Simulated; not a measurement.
Reaction: CH6Ge (SMILES [CH3][GeH3]) → GeH3 (SMILES [GeH3], doublet) + CH3 (SMILES [CH3], doublet) (the C-Ge bond breaks)
Each species at its own B3LYP-D3(BJ)/def2-TZVP minimum.

Wanted: bond dissociation energy (enthalpy at 298 K, B3LYP-D3(BJ) rigid-rotor harmonic-oscillator terms), in kJ/mol. Radicals and triplets start from unrestricted determinants; spin-orbit coupling is neglected. Correlated methods leave the cores frozen (noble-gas shells, and filled d and f shells in the p block). No relativity. CBS(X,Y): correlation extrapolated as X^-3, Hartree-Fock from the larger set (Q,5: extrapolated as (X+1)exp(-9√X)). A bracket is a step between two methods taken in the basis named. Double hybrids freeze cores in their MP2 part.

CCSD(T)/CBS(cc-pVQZ,cc-pV5Z) + [CCSDT(Q) - CCSD(T)]/cc-pVTZ gives 328.2 kJ/mol.

**Question.** What does PBE/def2-TZVPD give here, and how do the other levels compare?

**Answer.** PBE gives 321.1 kJ/mol, 7.1 kJ/mol below it. Differences of the others: r2SCAN/def2-TZVPD -23.6; B3LYP/def2-TZVPD -21.9; B2PLYP/def2-TZVPD -11.9; CCSD(T)/CBS(cc-pVQZ,cc-pV5Z) 0.2 kJ/mol. Nearer than PBE: CCSD(T)/CBS(cc-pVQZ,cc-pV5Z).
